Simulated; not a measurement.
This script for a ranking of conformers of CH₃FOS, SMILES OC(F)S with the program's Python interface holds a mistake.

The script, `conformers.py`:
```python
"""Conformer energies of CH3FOS."""

import dft as az
from rdkit import Chem
from rdkit.Chem import AllChem

rd = Chem.AddHs(Chem.MolFromSmiles("OC(F)S"))
ids = list(AllChem.EmbedMultipleConfs(rd, numConfs=20, randomSeed=635, pruneRmsThresh=0.4))
field = [energy for _, energy in AllChem.MMFFOptimizeMoleculeConfs(rd)]
distinct = {round(e, 2): i for i, e in zip(ids, field)}
chosen = sorted(distinct.items())[:4]
found = []
for force_field, index in chosen:
    molecule = az.Crystal.molecule()
    for atom, xyz in zip(rd.GetAtoms(), rd.GetConformer(index).GetPositions()):
        molecule = molecule.atom(atom.GetSymbol(), xyz.round(5).tolist())
    model = molecule.calculation()
    model = model.basis(gaussian="6-31G*")
    model = model.functional("HF")
    model = model.spin("collinear", total=4)
    found.append(model.run(threads=1, backend="cpu").report["free_energy_ev"])
print("conformer   MMFF (kcal/mol)   this level (kcal/mol)")
for (force_field, index), e in zip(chosen, found):
    print(f"{index:9d} {force_field - chosen[0][0]:17.2f} {23.060548 * (e - min(found)):17.3f}")
```

```console
$ python conformers.py
conformer   MMFF (kcal/mol)   this level (kcal/mol)
        1              0.00             0.000
        0              0.24             0.098
```

The script ran to its end, but the result can't be trusted. Why?

The fault: the spin state is higher than the ground state's. Mended:

```diff
--- before
+++ after
@@ -19,3 +19,2 @@
     model = model.functional("HF")
-    model = model.spin("collinear", total=4)
     found.append(model.run(threads=1, backend="cpu").report["free_energy_ev"])
```

The mended script runs so:

`python conformers.py` gives:
```text
conformer   MMFF (kcal/mol)   this level (kcal/mol)
        1              0.00             2.169
        0              0.24             0.000
```

The conformers keep their force-field geometries. It ran for 2.5 s on 1 thread of Arm Neoverse N1, with other jobs on the host, peak memory 0.23 GiB.
